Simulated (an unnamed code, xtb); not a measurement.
# C4H10S: 7 structures ranked

7 gas-phase structures of C4H10S, from a drawn sample of its isomers (lower ones may exist). Each was relaxed with GFN2-xTB; where two conformers were screened, the lower at r2SCAN-D4/def2-SVP is listed:

A. `CC[C@H](C)S`, a singlet
B. `CCCSC`, a singlet
C. `CSC(C)C`, a singlet
D. `CC(C)(C)S`, a singlet
E. `CCSCC`, a singlet
F. `CCCCS`, a singlet
G. `CC(C)CS`, a singlet

Which do you expect lowest at r2SCAN-D4/def2-SVP, and how would the others follow?

Calculated order at r2SCAN-D4/def2-SVP: D (0.0), A (2.5), G (2.6), F (4.1), C (4.9), E (5.6), B (6.2) kcal/mol. Less than 1 kcal/mol parts A and G; F and C; C and E; E and B, so the order within those pairs means little.

Energies above the lowest of each column, in kcal/mol; the last columns are at PBE0-D3(BJ)/def2-SVP geometries:

| structure | GFN2-xTB | HF/STO-3G | r2SCAN-D4/def2-SVP | PBE0-D3(BJ)/def2-SVP | CCSD(T)/def2-SVP + ΔMP2/def2-TZVPP |
| --- | --- | --- | --- | --- | --- |
| D | 0.0 | 3.8 | 0.0 | 0.0 | 0.0 |
| A | 2.7 | 4.7 | 2.5 | 1.8 | 3.4 |
| G | 2.7 | 3.7 | 2.6 | 1.8 | 3.0 |
| F | 3.6 | 2.9 | 4.1 | 2.9 | 4.6 |
| C | 6.5 | 0.5 | 4.9 | 4.4 | 4.3 |
| E | 7.0 | 1.3 | 5.6 | 4.8 | 5.7 |
| B | 7.2 | 0.0 | 6.2 | 5.1 | 6.1 |

CCSD(T)/def2-SVP + ΔMP2/def2-TZVPP puts D lowest; HF/STO-3G picks B. CCSD(T)/def2-SVP + ΔMP2/def2-TZVPP orders those it was run on as D (0.0), G (3.0), A (3.4), C (4.3), F (4.6), E (5.7), B (6.1) kcal/mol. Less than 1 kcal/mol parts G and A; A and C; C and F; E and B, so the order within those pairs means little. Flexible structures stand in one conformer each, not always the lowest. The ΔMP2 step shifts differences by up to 3.0 kcal/mol, which makes them less sure. ΔMP2 is the change of the MP2 energy from the smaller to the larger basis.

Over these structures GFN2-xTB departs from r2SCAN-D4/def2-SVP by 0.7 kcal/mol on average once a common shift is removed. The r2SCAN-D4/def2-SVP energy: about 2.5 s on a shared host (unnamed code).

Hardware for the timed runs behind this: 2 threads of Arm Neoverse V2. The machines were shared with other jobs. The unnamed code was a development build.
